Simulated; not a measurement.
Reactions of `CC1=CCCC1`.

Calculated with an electronic-structure code (gas phase, PBE0-D4/def2-TZVP geometries, no zero-point term in ΔE). CCSD(T)/CBS adds triple-zeta CCSD(T) − MP2 to the extrapolated MP2 energy (def2 sets, frozen cores). This one scheme is used for every species. One conformer a species, not always the lowest.

(1) Order these by ΔE at CCSD(T)/CBS, lowest first. (An estimate is asked.)
A. `CC1=CCCC1` → `C1CC1C1CC1`
B. `CC1=CCCC1` + H₂ → `C1=CCCC1` + CH₄
C. `CC1=CCCC1` → `CC1CC=CC1`
D. `CC1=CCCC1` → `C1C[C@@H]2C[C@@H]2C1`

Largest T1 diagnostic: 0.010, for `C1=CCCC1`.

## Answers

(1) B (-12.5 kcal/mol), C (+2.2 kcal/mol), D (+8.8 kcal/mol), A (+33.7 kcal/mol).

Wall-clock times of runs on species here: PBE0-D4/def2-TZVP vibrational analysis (7 runs), 0.15 s to 3.8 min each. They ran on 2 to 4 threads of AMD EPYC 7R13 or Arm Neoverse V1 (where recorded), plus one NVIDIA H100 GPU for 4 of the runs. Some shared hosts and GPUs; development build.
